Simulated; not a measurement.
Program: an electronic-structure code. Geometries: PBE0-D4/def2-TZVP. ΔE: electronic, gas phase. CCSD(T)/CBS adds triple-zeta CCSD(T) − MP2 to the extrapolated MP2 energy (def2 sets, frozen cores). This one scheme is used for every species. DFT in def2-TZVPP. Triplets are unrestricted, without spin–orbit coupling. Each species was taken in one conformer, which may not be the lowest.

`COC1(F)C=C1` → `[CH2]` (triplet) + `OC1(F)C=C1`  (formal loss of a carbene)

`COC1(F)C=C1`:

Z-matrix (Å, degrees):
```
C
O 1 1.414
H 1 1.097 2 110.9
H 1 1.089 2 106.8 3 -118.8
H 1 1.093 2 111.3 3 121.9
C 2 1.364 1 113.8 3 -58.0
C 6 1.446 2 122.2 1 147.3
F 6 1.385 2 109.2 1 -67.0
C 6 1.457 2 125.3 1 81.8
H 7 1.078 6 147.7 2 68.7
H 9 1.078 6 149.3 2 -74.9
```

`[CH2]` (triplet):

```xyz
3

C     0.050    0.212   -0.170
H    -0.270    0.533    0.810
H     0.220   -0.744   -0.640
```

`OC1(F)C=C1`:

Cartesian coordinates in Å:
```
O -1.381 -0.612 0.470
C -0.118 -0.080 0.390
F 0.471 -0.160 1.640
C 0.189 1.030 -0.479
C 0.739 -0.117 -0.783
H -1.323 -1.458 0.926
H 0.048 2.073 -0.715
H 1.375 -0.677 -1.451
```

| species | PBE-D4 energy (Eh) |
| --- | --- |
| `COC1(F)C=C1` | -330.16205 |
| `[CH2]` (triplet) | -39.10563 |
| `OC1(F)C=C1` | -290.90458 |

(1) Work out ΔE.

Largest T1 diagnostic among the species: 0.011.

Answers

(1) ΔE = (-39.10563) + (-290.90458) − (-330.16205) = 0.15184 Eh = +95.3 kcal/mol. CCSD(T)/CBS gives +93.6 kcal/mol.

From PBE to PBE0 (25 % exact exchange), in def2-TZVPP and without D4, ΔE moves by −2.1 kcal/mol. In def2-TZVPP, CCSD(T) changes the Hartree–Fock value by +31.0 kcal/mol (the triples alone add +2.7 kcal/mol) and MP2 changes it by +33.1 kcal/mol. The D4 term adds +2.3 kcal/mol with B3LYP and +1.3 kcal/mol with PBE0; it sums over pairs of atoms, weighted by their polarisabilities, and B3LYP, whose exchange is more repulsive, gets the larger term.

B3LYP here is the variant with VWN-RPA as its local correlation; programs differ in this.

Wall times of runs on species here (3 to 11 atoms): PBE-D4/def2-TZVPP single point (3 runs), 0.5 to 2.3 s each on 2 to 4 threads; PBE0-D4/def2-TZVPP single point (3 runs), 0.5 to 2.6 s each on 2 to 4 threads; PBE0-D4/def2-TZVP relaxation (3 runs), 2.4 to 25 s each on 2 to 4 threads; PBE0-D4/def2-TZVP vibrational analysis (2 runs), 1.9 to 89 s each on 2 threads; CCSD(T)/def2-TZVPP single point (3 runs), 1 s to 3.7 min each on 2 to 4 threads. They ran on AMD EPYC 7R13 or Arm Neoverse V2. The hosts were shared with other jobs. The program was a development build.
